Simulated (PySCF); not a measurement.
**SiHClO (SMILES O[Si]Cl): NEVPT2(2,2)/STO-3G**

Aim: the energy change on altering one bond length of SiHClO at NEVPT2(2,2)/STO-3G, from 2 runs. Input form: a Python script.

The results are computed with PySCF 2.14.0.

31 further runs of the same task are left out: 14 that didn't finish, 17 set aside as unsound or not needed.

## 1. The system as given

SiHClO has 4 atoms, charge 0, and is taken as a singlet. As SMILES, `O[Si]Cl`. The coordinates come from a PBE0-D4/def2-TZVP relaxation.

Bond lengths: O1–Si2 1.637 Å, Si2–Cl3 2.110 Å, O1–H4 0.963 Å. Angles: O1–Si2–Cl3 101.3°, Si2–O1–H4 120.4°.

## 2. A single-point energy at NEVPT2(2,2)/STO-3G

run.py reads:

```python
import numpy
from pyscf import gto, scf, mp, mcscf, mrpt

mol = gto.M(
    atom='O -0.911800 0.450200 -0.308700; Si -0.434200 -0.789700 0.647000; Cl 1.662300 -0.701000 0.421400; H -0.260800 0.980400 -0.780000',
    max_memory=1860,
    basis='sto-3g',
    verbose=4,
    charge=0,
)

mf = mol.RHF()
mf.conv_tol = 1e-10
mf.kernel()
if not mf.converged:
    mf = mf.newton().run(mf.mo_coeff, mf.mo_occ)

pt = mp.MP2(scf.addons.convert_to_uhf(mf)).run()
noons, natorbs = mcscf.addons.make_natural_orbitals(pt)
print('natural occupations', numpy.round(noons[:40], 4))
cas = mcscf.CASSCF(mf, 2, 2)
cas.fix_spin_(ss=0.0)
cas.natorb = True
cas.kernel(natorbs)
e_pt2 = mrpt.NEVPT(cas).kernel()
energy = cas.e_tot + e_pt2
print('Final energy', energy)
```

Started as:

```bash
$ OMP_NUM_THREADS=1 python run.py
```

The log of the run:

```text
PySCF version 2.14.0

[INPUT] num. atoms = 4
[INPUT] num. electrons = 40
[INPUT] charge = 0
[INPUT] spin (= nelec alpha-beta = 2S) = 0
[INPUT] symmetry False subgroup None
[INPUT] Mole.unit = angstrom
[INPUT] Symbol           X                Y                Z      unit          X                Y                Z       unit  Magmom
[INPUT]  1 O     -0.911800000000   0.450200000000  -0.308700000000 AA   -1.723052280378   0.850754701279  -0.583358454653 Bohr   0.0
[INPUT]  2 Si    -0.434200000000  -0.789700000000   0.647000000000 AA   -0.820519083286  -1.492316720569   1.222652802594 Bohr   0.0
[INPUT]  3 Cl     1.662300000000  -0.701000000000   0.421400000000 AA    3.141291736865  -1.324698013320   0.796330588892 Bohr   0.0
[INPUT]  4 H     -0.260800000000   0.980400000000  -0.780000000000 AA   -0.492840573287   1.852687492524  -1.473986377161 Bohr   0.0

nuclear repulsion = 131.427828301599
number of shells = 14
number of NR pGTOs = 72
number of NR cGTOs = 24
basis = sto-3g
ecp = {}

******** <class 'pyscf.scf.hf.RHF'> ********
method = RHF
initial guess = minao
damping factor = 0
level_shift factor = 0
DIIS = <class 'pyscf.scf.diis.CDIIS'>
diis_start_cycle = 1
diis_space = 8
diis_damp = 0
SCF conv_tol = 1e-10
SCF conv_tol_grad = None
SCF max_cycles = 50
direct_scf = True
direct_scf_tol = 1e-13
Set gradient conv threshold to 1e-05
Initial guess from minao.
init E= -814.22146211385
  HOMO = -0.262276598987772  LUMO = 0.0733278860526963  gap/eV = 9.13226
cycle= 1 E= -814.579213350467  delta_E= -0.358  |g|= 0.423  |ddm|= 2.51
  HOMO = -0.285823131173966  LUMO = 0.185456382398816  gap/eV = 12.82417
cycle= 2 E= -814.643501792705  delta_E= -0.0643  |g|= 0.187  |ddm|= 0.939
  HOMO = -0.280661483535522  LUMO = 0.201721906497015  gap/eV = 13.12632
cycle= 3 E= -814.655909145923  delta_E= -0.0124  |g|= 0.0276  |ddm|= 0.283
  HOMO = -0.283267163576079  LUMO = 0.20841304636311  gap/eV = 13.37930
cycle= 4 E= -814.656403528893  delta_E= -0.000494  |g|= 0.00516  |ddm|= 0.0775
  HOMO = -0.284563872662447  LUMO = 0.206091210943787  gap/eV = 13.35140
cycle= 5 E= -814.656432331946  delta_E= -2.88e-05  |g|= 0.00191  |ddm|= 0.0181
  HOMO = -0.284502985580499  LUMO = 0.206274051801529  gap/eV = 13.35472
cycle= 6 E= -814.656436701467  delta_E= -4.37e-06  |g|= 0.000359  |ddm|= 0.00789
  HOMO = -0.284498293069194  LUMO = 0.206297175561307  gap/eV = 13.35522
cycle= 7 E= -814.656436852085  delta_E= -1.51e-07  |g|= 6.97e-05  |ddm|= 0.00146
  HOMO = -0.28449890248035  LUMO = 0.206287464731777  gap/eV = 13.35498
cycle= 8 E= -814.65643685854  delta_E= -6.46e-09  |g|= 1.14e-05  |ddm|= 0.000325
  HOMO = -0.284500812270343  LUMO = 0.206286173577612  gap/eV = 13.35499
cycle= 9 E= -814.656436858696  delta_E= -1.56e-10  |g|= 1e-06  |ddm|= 5.18e-05
  HOMO = -0.284500702067701  LUMO = 0.206286226722345  gap/eV = 13.35499
cycle= 10 E= -814.656436858697  delta_E= -9.09e-13  |g|= 2.15e-07  |ddm|= 3.89e-06
  HOMO = -0.284500729744853  LUMO = 0.206286193961957  gap/eV = 13.35499
Extra cycle  E= -814.656436858696  delta_E= 3.41e-13  |g|= 7.75e-08  |ddm|= 5.26e-07
converged SCF energy = -814.656436858696

******** <class 'pyscf.mp.ump2.UMP2'> ********
nocc = (np.int64(20), np.int64(20)), nmo = (24, 24)
E(UMP2) = -814.735722847078  E_corr = -0.0792859883812179
E(SCS-UMP2) = -814.738949021438  E_corr = -0.0825121627417826
E_corr(same-spin) = -0.0145742576719372
E_corr(oppo-spin) = -0.0647117307092807
natural occupations [2.     2.     2.     2.     2.     2.     2.     2.     1.9998 1.9998
 1.9998 1.9998 1.9991 1.9978 1.997  1.9922 1.9867 1.9842 1.9824 1.9774
 0.0296 0.0222 0.0175 0.0148]

******** <class 'pyscf.mcscf.mc1step.CASSCF'> ********
CAS (1e+1e, 2o), ncore = 19, nvir = 3
max_cycle_macro = 50
max_cycle_micro = 4
conv_tol = 1e-07
conv_tol_grad = None
orbital rotation max_stepsize = 0.02
orbital rotation threshold for CI restart = 0.01
augmented hessian ah_max_cycle = 30
augmented hessian ah_conv_tol = 1e-12
augmented hessian ah_linear dependence = 1e-14
augmented hessian ah_level shift = 1e-08
augmented hessian ah_start_tol = 2.5
augmented hessian ah_start_cycle = 3
augmented hessian ah_grad_trust_region = 3
kf_trust_region = 3
kf_interval = 4
ci_response_space = 4
ci_grad_trust_region = 3
with_dep4 0
natorb = True
canonicalization = True
sorting_mo_energy = False
ao2mo_level = 2
internal_rotation = False
******** <class 'pyscf.fci.addons.SpinPenaltyFCISolver'> ********
max. cycles = 50
conv_tol = 1e-08
davidson only = True
linear dependence = 1e-12
level shift = 0.001
max iter space = 12
nroots = 1
pspace_size = 400
spin = None
CASCI E = -814.658241603649  S^2 = 0.0000000
Set conv_tol_grad to 0.000316228
macro iter   1 ( 12 JK    3 micro), CASSCF E = -814.660745742104  dE = -2.50413846e-03  S^2 = 0.0000000
               |grad[o]|=0.00513  |grad[c]|=0.00276  |ddm|=0.0139  |maxRot[o]|=0.149
macro iter   2 ( 21 JK    4 micro), CASSCF E = -814.662276536634  dE = -1.53079453e-03  S^2 = 0.0000000
               |grad[o]|=0.00837  |grad[c]|=0.0114  |ddm|=0.0345  |maxRot[o]|=0.102
macro iter   3 ( 21 JK    4 micro), CASSCF E = -814.662671411431  dE = -3.94874798e-04  S^2 = 0.0000000
               |grad[o]|=0.00891  |grad[c]|=0.00808  |ddm|=0.0133  |maxRot[o]|=0.0441
macro iter   4 ( 21 JK    4 micro), CASSCF E = -814.664652070223  dE = -1.98065879e-03  S^2 = 0.0000000
               |grad[o]|=0.00916  |grad[c]|=0.00841  |ddm|=0.0162  |maxRot[o]|=0.103
macro iter   5 ( 21 JK    4 micro), CASSCF E = -814.665891967353  dE = -1.23989713e-03  S^2 = 0.0000000
               |grad[o]|=0.00722  |grad[c]|=0.00591  |ddm|=0.00374  |maxRot[o]|=0.0727
macro iter   6 ( 20 JK    4 micro), CASSCF E = -814.666198973330  dE = -3.07005977e-04  S^2 = 0.0000000
               |grad[o]|=0.00528  |grad[c]|=0.00147  |ddm|=0.00369  |maxRot[o]|=0.0928
macro iter   7 ( 21 JK    4 micro), CASSCF E = -814.666451612533  dE = -2.52639203e-04  S^2 = 0.0000000
               |grad[o]|=0.00532  |grad[c]|=0.0066  |ddm|=0.0077  |maxRot[o]|=0.194
macro iter   8 ( 17 JK    4 micro), CASSCF E = -814.666962245760  dE = -5.10633228e-04  S^2 = 0.0000000
               |grad[o]|=0.00593  |grad[c]|=0.00968  |ddm|=0.0128  |maxRot[o]|= 0.11
macro iter   9 ( 19 JK    4 micro), CASSCF E = -814.666971193762  dE = -8.94800201e-06  S^2 = 0.0000000
               |grad[o]|=0.00248  |grad[c]|=0.00231  |ddm|=0.00272  |maxRot[o]|=0.0506
macro iter  10 (  7 JK    2 micro), CASSCF E = -814.667061078760  dE = -8.98849980e-05  S^2 = 0.0000000
               |grad[o]|=0.001  |grad[c]|=0.00135  |ddm|=0.00415  |maxRot[o]|=0.0699
macro iter  11 (  7 JK    2 micro), CASSCF E = -814.667100785660  dE = -3.97068998e-05  S^2 = 0.0000000
               |grad[o]|=0.000574  |grad[c]|=0.00159  |ddm|=0.00401  |maxRot[o]|=0.0699
macro iter  12 (  6 JK    2 micro), CASSCF E = -814.667110992598  dE = -1.02069379e-05  S^2 = 0.0000000
               |grad[o]|=0.000374  |grad[c]|=0.000884  |ddm|=0.00206  |maxRot[o]|=0.048
macro iter  13 (  4 JK    1 micro), CASSCF E = -814.667113091162  dE = -2.09856364e-06  S^2 = 0.0000000
               |grad[o]|=0.000225  |grad[c]|=0.000467  |ddm|=0.00121  |maxRot[o]|=0.0308
macro iter  14 (  3 JK    1 micro), CASSCF E = -814.667113287187  dE = -1.96025439e-07  S^2 = 0.0000000
               |grad[o]|=0.000131  |grad[c]|=0.000109  |ddm|=0.00047  |maxRot[o]|=0.0113
macro iter  15 (  3 JK    1 micro), CASSCF E = -814.667113301380  dE = -1.41927785e-08  S^2 = 0.0000000
               |grad[o]|=6.85e-05  |grad[c]|=3.02e-05  |ddm|=0.000151  |maxRot[o]|=0.00263
1-step CASSCF converged in  15 macro (203 JK  44 micro) steps
CASSCF canonicalization
Natural occ [1.96539417 0.03460583]
Natural orbital (expansion on meta-Lowdin AOs) in CAS space
               #1        #2
0 O 1s          -0.00146  -0.00023
0 O 2s           0.12442   0.01569
0 O 2px         -0.04861   0.01994
0 O 2py          0.06675   0.18682
0 O 2pz          0.11084   0.24688
1 Si 1s         -0.00051   0.00001
1 Si 2s         -0.01328  -0.00013
1 Si 3s         -0.85902   0.00313
1 Si 2px        -0.00138  -0.00033
1 Si 2py        -0.00398   0.01063
1 Si 2pz         0.00150   0.01247
1 Si 3px         0.20906  -0.00224
1 Si 3py         0.33600  -0.60195
1 Si 3pz        -0.23457  -0.71286
2 Cl 1s          0.00017  -0.00002
2 Cl 2s         -0.00275   0.00032
2 Cl 3s          0.06264  -0.00894
2 Cl 2px         0.00377  -0.00074
2 Cl 2py         0.00117  -0.00221
2 Cl 2pz        -0.00105  -0.00249
2 Cl 3px        -0.05750   0.03316
2 Cl 3py        -0.05538   0.11601
2 Cl 3pz         0.04149   0.13383
3 H 1s          -0.06030  -0.01225
<CAS-nat-orb|mo-hf>  20     20      -0.81283432
<CAS-nat-orb|mo-hf>  21     21      -0.99776341
CASSCF energy = -814.667113301380
CASCI E = -814.667113301380  E(CI) = -1.25721047522609  S^2 = 0.0000000

******** <class 'pyscf.mrpt.nevpt2.NEVPT'> ********
NEVPT2 (1e+1e, 2o), ncore = 19, nvir = 3
root = 0
Natural occ [1.96539417 0.03460583]
Natural orbital (expansion on meta-Lowdin AOs) in CAS space
               #1        #2
0 O 1s          -0.00146  -0.00023
0 O 2s           0.12442   0.01569
0 O 2px         -0.04861   0.01994
0 O 2py          0.06675   0.18682
0 O 2pz          0.11084   0.24688
1 Si 1s         -0.00051   0.00001
1 Si 2s         -0.01328  -0.00013
1 Si 3s         -0.85902   0.00313
1 Si 2px        -0.00138  -0.00033
1 Si 2py        -0.00398   0.01063
1 Si 2pz         0.00150   0.01247
1 Si 3px         0.20906  -0.00224
1 Si 3py         0.33600  -0.60195
1 Si 3pz        -0.23457  -0.71286
2 Cl 1s          0.00017  -0.00002
2 Cl 2s         -0.00275   0.00032
2 Cl 3s          0.06264  -0.00894
2 Cl 2px         0.00377  -0.00074
2 Cl 2py         0.00117  -0.00221
2 Cl 2pz        -0.00105  -0.00249
2 Cl 3px        -0.05750   0.03316
2 Cl 3py        -0.05538   0.11601
2 Cl 3pz         0.04149   0.13383
3 H 1s          -0.06030  -0.01225
<CAS-nat-orb|mo-hf>  20     20      -0.81283432
<CAS-nat-orb|mo-hf>  21     21      -0.99776341
Sr    (-1)',   E = -0.00000000000114
Si    (+1)',   E = 0.00000000004535
Sijrs (0)  ,   E = -0.03821191029980
Sijr  (+1) ,   E = -0.02017012757072
Srsi  (-1) ,   E = -0.00215006154506
Srs   (-2) ,   E = -0.00334934601083
Sij   (+2) ,   E = -0.00315081993878
Sir   (0)' ,   E = -0.00177795923808
Nevpt2 Energy = -0.068810224559059
Final energy -814.7359235259389
```

It took 1.3 s on 1 thread of Intel Xeon Platinum 8488C (Sapphire Rapids), shared host; peak memory 0.12 GiB.

[end of part 1 of 2]
